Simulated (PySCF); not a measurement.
# CH4FO: the cost of one run

The runs use PySCF 2.14.0; levels as typed in each script, gas phase, geometry from GFN2-xTB.

## (1) Where the work starts

SMILES `[F-].CO`, 7 atoms, charge -1, spin multiplicity 1.

Bond lengths: C2–O3 1.373 Å, C2–H4 1.103 Å, C2–H5 1.106 Å, C2–H6 1.104 Å, O3–H7 1.080 Å. Angles: O3–C2–H4 109.1°, O3–C2–H5 112.7°, O3–C2–H6 112.8°, H4–C2–H5 107.5°, H4–C2–H6 107.5°, H5–C2–H6 107.0°, C2–O3–H7 107.2°.

As a file:

| atom | x (Å) | y (Å) | z (Å) |
| --- | --- | --- | --- |
| F1 | -1.7843 | -0.1827 | 0.0001 |
| C2 | 1.3157 | -0.3874 | 0.0003 |
| O3 | 0.4974 | 0.7155 | -0.0001 |
| H4 | 2.3675 | -0.0562 | -0.0006 |
| H5 | 1.1688 | -1.0286 | -0.8888 |
| H6 | 1.1702 | -1.0273 | 0.8885 |
| H7 | -0.5212 | 0.3572 | 0.0000 |

## (2) Binding of the two fragments (PBE0/def2-svpd)

input.py

```python
import numpy as np
from pyscf import gto, scf, dft
from pyscf.scf import atom_ks, atom_hf
from scipy.linalg import block_diag
from pyscf.dispersion import dftd3

def solve(mol, dm0=None, hcore=None):
    mf = (dft.UKS if mol.spin else dft.RKS)(mol, xc='pbe0')
    mf.grids.level = 3
    mf = mf.density_fit(auxbasis='def2-universal-jkfit')
    mf.conv_tol, mf.max_cycle = 1e-8, 80
    if hcore is not None:
        mf.get_hcore = lambda *args: hcore
    mf.kernel(dm0)
    if not mf.converged:
        mf = mf.newton().run(mf.mo_coeff, mf.mo_occ, max_cycle=30)
    assert mf.converged, 'SCF not converged'
    return mf

mol = gto.M(atom='''
F     -1.78429    -0.18275     0.00005
C      1.31572    -0.38738     0.00026
O      0.49737     0.71549    -0.00014
H      2.36752    -0.05621    -0.00065
H      1.16884    -1.02856    -0.88877
H      1.17020    -1.02727     0.88847
H     -0.52125     0.35720     0.00001
''', basis='def2-svpd', charge=-1, spin=0, verbose=4)
mol_a = gto.M(atom='''
F     -1.78429    -0.18275     0.00005
ghost-C      1.31572    -0.38738     0.00026
ghost-O      0.49737     0.71549    -0.00014
ghost-H      2.36752    -0.05621    -0.00065
ghost-H      1.16884    -1.02856    -0.88877
ghost-H      1.17020    -1.02727     0.88847
ghost-H     -0.52125     0.35720     0.00001
''', basis='def2-svpd', charge=-1, spin=0, verbose=4)
mol_b = gto.M(atom='''
ghost-F     -1.78429    -0.18275     0.00005
C      1.31572    -0.38738     0.00026
O      0.49737     0.71549    -0.00014
H      2.36752    -0.05621    -0.00065
H      1.16884    -1.02856    -0.88877
H      1.17020    -1.02727     0.88847
H     -0.52125     0.35720     0.00001
''', basis='def2-svpd', charge=0, spin=0, verbose=4)
ab, a, b = solve(mol), solve(mol_a), solve(mol_b)
e_int = ab.e_tot - a.e_tot - b.e_tot
print('counterpoise-corrected interaction energy / kcal/mol', e_int * 627.5095)
def disp(atoms, charge):
    m = gto.M(atom=atoms, charge=charge, basis='sto-3g', spin=None, unit='Bohr', verbose=0)
    return dftd3.DFTD3Dispersion(m, xc='pbe0', version='d3bj').get_dispersion()['energy']
e_disp = disp(mol._atom, mol.charge) - disp(mol._atom[:1], mol_a.charge) - disp(mol._atom[1:], mol_b.charge)
print('D3(BJ) part / kcal/mol', e_disp * 627.5095)
# spherically averaged free atoms, for the promolecule
atm = atom_ks.get_atm_nrks(mol, xc='pbe0')
pro = block_diag(*[(atm[a[0]][2] * atm[a[0]][3]) @ atm[a[0]][2].T for a in mol._atom])
np.savez('result.npz', e_int=e_int, e_disp=e_disp, dm_a=a.make_rdm1(), dm_b=b.make_rdm1(), c=ab.mo_coeff, occ=ab.mo_occ, eps=ab.mo_energy, pro=pro, d=[f.dip_moment(verbose=0) for f in (ab, a, b)])
```

The run is started by

```bash
OMP_NUM_THREADS=1 python input.py
```

**Question.** How long does this run take on 1 thread of Arm Neoverse V1, shared host, and how much memory does it need?

About 15 s, with a peak of 0.41 GiB.
